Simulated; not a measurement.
System: solid iodine (orthorhombic, Cmce, molecular layers stacked along a). Method: RPBE (plane waves, PAW).

Numerical settings: plane-wave cutoff 520 eV, 8×8×4 k mesh (along the axes of the cell as run), Fermi–Dirac smearing 0.01 eV, scalar-relativistic PAW data made under PBE.

Computed at the level's own relaxed cell.

Question: Predict the lattice parameter b, band gap, equilibrium lattice constant a, bulk modulus and c axis length.

Answer: 
- lattice parameter b: 5.030 Å
- band gap: 1.22 eV
- equilibrium lattice constant a: 10.931 Å
- bulk modulus: 0.81 GPa
- c axis length: 9.941 Å

Note: the relaxed cell is far larger than that of real iodine, mostly along a, because RPBE without a dispersion term hardly binds the layers; the gap and bulk modulus belong to this expanded cell; the bulk modulus comes from volumes at which shape and atoms were relaxed.

Spin–orbit coupling is not included; with these elements it can move the gap by several tenths of an eV or more.

Computed values are for the static lattice.

It cost roughly 40 core-minutes of CPU time.
